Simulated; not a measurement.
in.yaml

```yaml
crystal:
  periodic: [false, false, false]
  atoms:
    - {symbol: S, position_ang: [-0.003498, -0.000035, -0.064933]}
    - {symbol: H, position_ang: [1.274177, 0.013550, 0.752779]}
    - {symbol: H, position_ang: [-0.592046, 0.987420, 0.656480]}
    - {symbol: H, position_ang: [-0.570865, -0.999868, 0.656400]}
basis:
  gaussian: {orbitals: cc-pVDZ}
total_charge: 1
correlation: {method: fic_mrcisd_q, electrons: valence, active_space: {window: {electrons: 2, orbitals: 2}, states: [{multiplicity: 2, weights: []}]}}
```

```sh
$ dft run in.yaml --threads 1 --pin off --events-out ev --progress --plain --max-ram 2393MiB
```

Task: What does the program do with this input?

Result: Refused. The input was made wrong on purpose (impossible set of states or weights), so the run isn't a sound calculation of what was asked.
```
Error: set 0 has no weights, but each of its states needs one positive weight
```

Time and hardware: the calculation behind this (4 atoms in its input) lasted 0.06 s of wall time on one thread of AMD EPYC. The host was shared, and the program was a development build.
